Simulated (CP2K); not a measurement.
# C3H4OS (SMILES O=CCC=S): AM1

Aim: the vertical electron affinity of C3H4OS at AM1, from 2 runs. 

The calculation is run with CP2K 2026.2.

4 further runs of the same task are left out: 1 that didn't finish, 3 set aside as unsound or not needed.

## 1. Starting point

C3H4OS has 9 atoms, charge 0, and is taken as a singlet. SMILES: `O=CCC=S`. The shape is that of a GFN2-xTB optimisation. This is one conformer, not always the lowest.

Bond lengths: O1–C2 1.194 Å, C2–C3 1.513 Å, C3–C4 1.485 Å, C4–S5 1.612 Å, C2–H6 1.107 Å, C3–H7 1.098 Å, C3–H8 1.092 Å, C4–H9 1.086 Å. Some angles: O1–C2–C3 125.8°, C2–C3–C4 113.0°, C3–C4–S5 123.6°, O1–C2–H6 121.7°, C3–C2–H6 112.6°, C2–C3–H7 105.3°, C2–C3–H8 110.6°, C4–C3–H7 108.9°, C4–C3–H8 111.1°, C3–C4–H9 115.9°.

## 2. Energy and forces at AM1

calc.inp reads:

```
&GLOBAL
    PROJECT_NAME calc
    RUN_TYPE ENERGY_FORCE
    PRINT_LEVEL MEDIUM
&END

&FORCE_EVAL
    METHOD Quickstep
    &DFT
        CHARGE 0
        MULTIPLICITY 1
        &QS
            METHOD AM1
            EPS_DEFAULT 1.0E-10
            &SE
                &COULOMB
                    CUTOFF [angstrom] 50
                    RC_RANGE [angstrom] 0
                &END
                &EXCHANGE
                    CUTOFF [angstrom] 50
                    RC_RANGE [angstrom] 0
                &END
            &END
        &END
        &POISSON
            PERIODIC NONE
            POISSON_SOLVER ANALYTIC
        &END
        &SCF
            SCF_GUESS ATOMIC
            EPS_SCF 1.0E-07
            MAX_SCF 80
            &DIAGONALIZATION
                ALGORITHM STANDARD
            &END
            &MIXING
                METHOD DIRECT_P_MIXING
                ALPHA 0.4
            &END
        &END
        &PRINT
            &MOMENTS
                PERIODIC F
                REFERENCE COM
                MAX_MOMENT 1
            &END
            &MO ON
                ENERGIES T
                OCCUPATION_NUMBERS T
                NDIGITS 6
                &EACH
                    QS_SCF 0
                &END
                ADD_LAST NUMERIC
            &END
            &HIRSHFELD OFF
            &END
        &END
    &END
    &SUBSYS
        &CELL
            ABC [angstrom] 16.3 14.1 15.2
            PERIODIC NONE
        &END
        &COORD
            O      0.751390     0.421710     1.828740
            C      1.096530     0.164660     0.714860
            C      0.189530    -0.280320    -0.411730
            C     -1.231270     0.094900    -0.196400
            S     -2.177040     0.704640    -1.350240
            H      2.158630     0.221420     0.407750
            H      0.268830    -1.375300    -0.433370
            H      0.554350     0.094130    -1.370360
            H     -1.610950    -0.045850     0.810760
        &END
        &TOPOLOGY
            &CENTER_COORDINATES
            &END
        &END
    &END
    &PRINT
        &FORCES ON
        &END
    &END
&END
```

The run is started by

```bash
$ OMP_NUM_THREADS=1 cp2k.psmp -i calc.inp > calc.out 2>&1
```

What it wrote:

```text
CP2K| version string:                                       CP2K version 2026.2
[...]
 GLOBAL| Method name                                                        CP2K
[...]
 GLOBAL| Run type                                                   ENERGY_FORCE
[...]
                             - Atoms:                                          9
[...]
                             - Spherical basis functions:                     24
[...]
 Number of electrons:                                                         28
[...]
     1 P_Mix/Diag. 0.40E+00    0.0     0.75821997       -28.1667609129 -2.82E+01
[...]
    22 DIIS/Diag.  0.28E-07    0.0     0.00000009       -35.0131516984  3.55E-14
  *** SCF run converged in    22 steps ***
  Core-core repulsion energy [eV]:                           1902.70324876578343
  Core Hamiltonian energy [eV]:                             -1519.50210723317673
  Two-electron integral energy [eV]:                        -2671.91490485177656
  Electronic energy [eV]:                                   -2855.45955965906523
  Total energy [eV]:                                         -952.75631089328147
  Atomic reference energy [eV]:                               952.59580085243317
  Heat of formation [kcal/mol]:                                -3.70144976774804
[...]
 SE_DIPOLE| Moment [Debye]         -2.33929698       1.67334682       0.43550777
 SE_DIPOLE| Derivative [a.u.]       0.00000000       0.00000000       0.00000000
 ENERGY| Total FORCE_EVAL ( QS ) energy [hartree]            -35.013151698410411
 FORCES| Atomic forces [hartree/bohr]
 FORCES|   Atom     x               y               z               |f|
 FORCES|      1 -2.69206230E-02  1.60136178E-02  7.27172227E-02   7.91767034E-02
 FORCES|      2  1.97777866E-02 -1.41007183E-02 -7.23491824E-02   7.63177259E-02
 FORCES|      3 -1.41174864E-02  1.08211685E-02  2.57964652E-02   3.13346251E-02
 FORCES|      4 -2.45429557E-02  2.44619429E-02 -5.37017583E-02   6.39110489E-02
 FORCES|      5  3.19774220E-02 -2.13037132E-02  3.86371290E-02   5.44906548E-02
 FORCES|      6  7.55030746E-03 -3.33912369E-04 -4.05093351E-03   8.57488790E-03
 FORCES|      7  7.12507719E-05 -2.15685777E-02 -1.71100148E-03   2.16364542E-02
 FORCES|      8  7.65036629E-03  9.11876398E-03 -1.74765056E-02   2.11449334E-02
 FORCES|      9 -1.44606813E-03 -3.10857151E-03  1.21385643E-02   1.26134481E-02
 FORCES| Sum    -9.71445147E-17 -6.93889390E-18  2.91433544E-16
 FORCES| Total atomic force                                       3.07276285E-16
[...]
```

Wall time 0.42 s (1 thread of Arm Neoverse N1, shared host); peak memory 0.14 GiB.

## 3. The doublet anion

calc.inp reads:

```
&GLOBAL
 PROJECT calc
 RUN_TYPE ENERGY_FORCE
 PRINT_LEVEL MEDIUM
&END GLOBAL

&FORCE_EVAL
 METHOD QUICKSTEP
 &DFT
  CHARGE -1
  MULTIPLICITY 2
  UKS T
  &QS
   METHOD AM1
   EPS_DEFAULT 1.0E-10
   &SE
    &COULOMB
     CUTOFF [angstrom] 50
     RC_RANGE [angstrom] 0
    &END COULOMB
    &EXCHANGE
     CUTOFF [angstrom] 50
     RC_RANGE [angstrom] 0
    &END EXCHANGE
   &END SE
  &END QS
  # cluster boundary conditions
  &POISSON
   PERIODIC NONE
   POISSON_SOLVER ANALYTIC
  &END POISSON
  # SCF settings
  &SCF
   SCF_GUESS ATOMIC
   EPS_SCF 1.0E-07
   MAX_SCF 100
   ADDED_MOS 2
   &DIAGONALIZATION
    ALGORITHM STANDARD
   &END DIAGONALIZATION
   &MIXING
    METHOD DIRECT_P_MIXING
    ALPHA 0.4
   &END MIXING
  &END SCF
  &PRINT
   &MOMENTS
    PERIODIC F
    REFERENCE COM
    MAX_MOMENT 1
   &END MOMENTS
   &MO ON
    ENERGIES T
    OCCUPATION_NUMBERS T
    NDIGITS 6
    &EACH
     QS_SCF 0
    &END EACH
    ADD_LAST NUMERIC
   &END MO
   &HIRSHFELD OFF
   &END HIRSHFELD
  &END PRINT
 &END DFT
 # structure
 &SUBSYS
  # box in angstrom
  &CELL
   ABC [angstrom] 16.3 14.1 15.2
   PERIODIC NONE
  &END CELL
  &COORD
   O      0.751390     0.421710     1.828740
   C      1.096530     0.164660     0.714860
   C      0.189530    -0.280320    -0.411730
   C     -1.231270     0.094900    -0.196400
   S     -2.177040     0.704640    -1.350240
   H      2.158630     0.221420     0.407750
   H      0.268830    -1.375300    -0.433370
   H      0.554350     0.094130    -1.370360
   H     -1.610950    -0.045850     0.810760
  &END COORD
  &TOPOLOGY
   &CENTER_COORDINATES
   &END CENTER_COORDINATES
  &END TOPOLOGY
 &END SUBSYS
 # extra output
 &PRINT
  &FORCES ON
  &END FORCES
 &END PRINT
&END FORCE_EVAL
```

The run is started by

```bash
$ OMP_NUM_THREADS=1 cp2k.psmp -i calc.inp > calc.out 2>&1
```

What it wrote:

```text
CP2K| version string:                                       CP2K version 2026.2
[...]
 GLOBAL| Method name                                                        CP2K
[...]
 GLOBAL| Run type                                                   ENERGY_FORCE
[...]
                             - Atoms:                                          9
[...]
                             - Spherical basis functions:                     24
[...]
 Number of electrons:                                                         15
[...]
     1 P_Mix/Diag. 0.40E+00    0.0     0.41550111       -28.4082394055 -2.84E+01
[...]
    30 DIIS/Diag.  0.80E-07    0.0     0.00000009       -35.0730415305 -1.92E-13
  *** SCF run converged in    30 steps ***
  Core-core repulsion energy [eV]:                           1902.70324876578343
  Core Hamiltonian energy [eV]:                             -1556.17084112659813
  Two-electron integral energy [eV]:                        -2601.83680748621327
  Electronic energy [eV]:                                   -2857.08924486970454
  Total energy [eV]:                                         -954.38599610392123
  Atomic reference energy [eV]:                               952.59580085243317
  Heat of formation [kcal/mol]:                               -41.28288649621431
[...]
 SE_DIPOLE| Moment [Debye]         -6.26275501       1.86002952      -2.13910121
 SE_DIPOLE| Derivative [a.u.]       0.00000000       0.00000000       0.00000000
 ENERGY| Total FORCE_EVAL ( QS ) energy [hartree]            -35.073041530520200
 FORCES| Atomic forces [hartree/bohr]
 FORCES|   Atom     x               y               z               |f|
 FORCES|      1 -2.07513308E-02  1.85916773E-02  8.40951869E-02   8.85904547E-02
 FORCES|      2  7.11585003E-03 -1.93355573E-02 -8.68661372E-02   8.92761160E-02
 FORCES|      3 -1.69981756E-02  1.16985278E-02  2.54516888E-02   3.27655610E-02
 FORCES|      4  8.06475681E-03  1.66477641E-03 -8.57369915E-03   1.18878131E-02
 FORCES|      5  1.52206264E-03 -6.29717329E-04 -1.40246894E-03   2.16336260E-03
 FORCES|      6  1.13282613E-02  1.50403228E-03 -1.56287853E-03   1.15340455E-02
 FORCES|      7  1.94588965E-03 -2.11214094E-02 -1.18007718E-03   2.12436580E-02
 FORCES|      8  7.15297672E-03  9.19675902E-03 -1.55884067E-02   1.94613432E-02
 FORCES|      9  6.19709315E-04 -1.56908871E-03  5.62679201E-03   5.87425462E-03
 FORCES| Sum     2.13717932E-15  3.57353036E-16  6.10622664E-16
 FORCES| Total atomic force                                       2.25124336E-15
[...]
```

Run time: 0.48 s. Hardware: 1 thread of Arm Neoverse N1, shared host; peak memory 0.14 GiB.

## 4. Summary of results

Level: AM1.

| quantity | value |
| --- | --- |
| singlet C3H4OS: total energy | -35.01315 Eh |
| singlet C3H4OS: dipole moment | 2.91 D |
| singlet C3H4OS: HOMO energy | -8.86 eV |
| singlet C3H4OS: heat of formation at this unrelaxed shape | -3.7 kcal/mol |
| singlet C3H4OS: largest force on an atom | 4.071 eV/Å |
| doublet anion: total energy | -35.07304 Eh |
| doublet anion: HOMO energy (highest over α and β) | -1.94 eV |
| doublet anion: LUMO energy (lowest over α and β) | 4.84 eV |
| doublet anion: heat of formation at this unrelaxed shape | -41.3 kcal/mol |
| doublet anion: largest force on an atom | 4.591 eV/Å |
| vertical electron affinity (to the doublet anion) | 1.630 eV |

**Reading.** At fixed nuclei the extra electron is bound by 1.63 eV (38 kcal/mol). The largest force (singlet C3H4OS) is 4.07 eV/Å: the shape isn't a stationary point for this species at this level. A minimal valence basis can't be trusted even for the sign of an electron affinity.
